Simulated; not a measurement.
The input, for the program:

```yaml
crystal:
  periodic: [false, false, false]
  atoms:
    - {symbol: C, position_ang: [-0.000013, -0.112235, 1.169354]}
    - {symbol: Ga, position_ang: [0.000036, -0.049143, -0.680230]}
    - {symbol: S, position_ang: [0.000004, -0.048882, -2.689439]}
    - {symbol: H, position_ang: [-0.000028, 0.210260, 2.200316]}
basis:
  gaussian: {orbitals: cc-pVDZ}
magnetization: {spin_polarized: true, initial_magnetization: 0}
hamiltonian: {xc: {name: PBE}}
correlation: {method: bccd_t, electrons: outside_noble_gas}
```

```sh
$ dft run in.yaml --threads 1 --pin off --events-out ev --progress --plain --max-ram 2393MiB
```

Output:

```
693 factors; integrals over basis functions are off by at most 5.9e-4 eV
mean field evaluation 1: about -64235.5460 eV, gradient 4.6e1 eV
mean field evaluation 2: about -64235.5400 eV, gradient 4.6e1 eV
mean field evaluation 4: about -64223.4534 eV, gradient 5.0e1 eV
mean field evaluation 8: about -64247.4447 eV, gradient 3.9e0 eV
mean field evaluation 16: about -64247.7145 eV, gradient 1.8e0 eV
mean field evaluation 32: about -64248.6219 eV, gradient 1.8e-6 eV
mean field evaluation 64: about -64248.6216 eV, gradient 6.3e-3 eV
mean field evaluation 96: about -64248.6219 eV, gradient 2.8e-2 eV
mean field evaluation 128: about -64235.3998 eV, gradient 4.5e1 eV
mean field evaluation 160: about -64248.6192 eV, gradient 1.2e-6 eV
mean field -64248.62194453 eV, -2361.0933071815 hartree, gradient 7.1e-9 eV, S^2 1.003174; 10 other end points of the search recorded, 0 dependent functions left out
20 core orbitals not correlated: weight in the atoms' cores, before any rotation towards them, 0.983 or more for the frozen orbitals, at most 0.009 for the correlated occupied ones
reference -64193.25902879 eV, -2359.0587575544 hartree; 7, 7 occupied and 37, 37 virtual orbitals, 693 factors
second order -8.19696598 eV of doubles, -0.73444911 eV of singles
cycle   1  -8.48855867 eV  change    4.1e-1 eV  update   2.0e-1
cycle   2  -8.94933680 eV  change   -4.6e-1 eV  update   1.6e-1
cycle   3  -9.08384057 eV  change   -1.3e-1 eV  update   2.9e-2
cycle   4  -9.14168347 eV  change   -5.8e-2 eV  update   2.2e-2
cycle   5  -9.17814411 eV  change   -3.6e-2 eV  update   1.8e-2
cycle   6  -9.21437907 eV  change   -3.6e-2 eV  update   1.2e-2
cycle   7  -9.23434190 eV  change   -2.0e-2 eV  update   6.4e-3
cycle   8  -9.24857358 eV  change   -1.4e-2 eV  update   3.3e-3
cycle   9  -9.25047791 eV  change   -1.9e-3 eV  update   2.2e-3
cycle  10  -9.25020408 eV  change    2.7e-4 eV  update   1.4e-3
cycle  11  -9.25143545 eV  change   -1.2e-3 eV  update   7.2e-4
cycle  12  -9.25170902 eV  change   -2.7e-4 eV  update   4.3e-4
cycle  13  -9.25171529 eV  change   -6.3e-6 eV  update   1.8e-4
cycle  14  -9.25187182 eV  change   -1.6e-4 eV  update   9.6e-5
cycle  15  -9.25189818 eV  change   -2.6e-5 eV  update   4.8e-5
cycle  16  -9.25191483 eV  change   -1.7e-5 eV  update   2.7e-5
cycle  17  -9.25190766 eV  change    7.2e-6 eV  update   1.6e-5
perturbative correction -0.47541572 eV, -0.0174712056 hartree
WARN: the results are in doubt because among natural orbitals full CI differs from the method by +1.293 eV
Total energy: -64202.98635218 eV, -2359.4162300954 hartree
In doubt: among natural orbitals full CI differs from the method by +1.293 eV
```

The singles that turn the determinant into the Brueckner one have T1 = 0.042.

Ran on 1 thread of Arm Neoverse V1, shared host: 38 s wall, 0.22 GiB peak host memory.
